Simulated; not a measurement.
System: cyclobutene, C4H6, charge 0, multiplicity 1. SMILES: C1=CCC1
Geometry from a B3LYP-D3(BJ)/def2-TZVP optimisation:
```
C
H 1 1.0921
H 1 1.0921 2 108.70
C 1 1.5154 2 115.86 3 -132.52
C 4 1.3350 1 94.44 2 -115.44
H 5 1.0824 4 133.44 1 -180.00
H 4 1.0824 5 133.44 6 0.00
C 5 1.5154 6 132.12 4 -180.00
H 8 1.0921 5 115.86 6 -64.56
H 8 1.0921 9 108.70 5 -132.52
```
Charge 0, spin multiplicity 1.

Wanted: enthalpy of formation at 298 K, in kcal/mol. Terms: dispersion terms only where a functional's name holds one; no spin-orbit coupling; six Cartesian d functions in 6-31G* and its kin unless marked 5d; open shells spin-unrestricted; non-relativistic. First-principles rows: single points at B3LYP-D3(BJ) geometries, with unscaled harmonic terms from B3LYP/6-31G* at its own minima, enthalpies of formation by atomisation with measured atoms.

```tsv
species	coefficient	E at PBE/6-31G*, Eh	E at wB97X-V/def2-TZVPD, Eh	H(298 K) - E, kcal/mol
C1=CCC1	+1	-155.75399	-155.98348	57.52
C atom	-4	-37.78288	-37.84665	-
H atom	-6	-0.49743	-0.50049	-
```

The atoms take no thermal term, since their enthalpies of formation at 0 K are used: the result is the sum of coefficient times E, plus the molecule's thermal term, plus number times (enthalpy of formation minus H(298) - H(0)) over the atoms. Measured values of the atoms (G2/97 table in ASE), kcal/mol:

| atom | number | enthalpy of formation of the gas at 0 K | H(298) - H(0) of the element's standard state |
|---|---|---|---|
| C | 4 | 169.98 | 0.25 |
| H | 6 | 51.63 | 1.01 |

Measured values: Active Thermochemical Tables 1.112 (ions: stationary electron), as tabulated in the package chemicals; they hold spin-orbit and core effects, anharmonicity. For C1=CCC1 (enthalpy of formation at 298 K) the tabulated value and RI-MP2/CBS(cc-pVTZ,cc-pVQZ)+[CCSD(T)-MP2]/cc-pVTZ part by 3.5 kcal/mol: terms missing from the calculation or a fault of the table's entry are possible.  Value to compare with, the measured value: 37.5 kcal/mol. 1 Eh = 627.5095 kcal/mol.

Question: Work the quantity out at each level, and compare with the measured value.

Answer: 
- PBE/6-31G*: the sum of coefficient times E is -1.63789 Eh, or -1027.79 kcal/mol; the thermal terms add 57.52; the atoms' measured terms add 982.64. Result: 12.4 kcal/mol. Its error against the measured value is -25.1 kcal/mol.
- wB97X-V/def2-TZVPD: the sum of coefficient times E is -1.59394 Eh, or -1000.21 kcal/mol; the thermal terms add 57.52; the atoms' measured terms add 982.64. Result: 39.9 kcal/mol. Its error against the measured value is 2.4 kcal/mol.
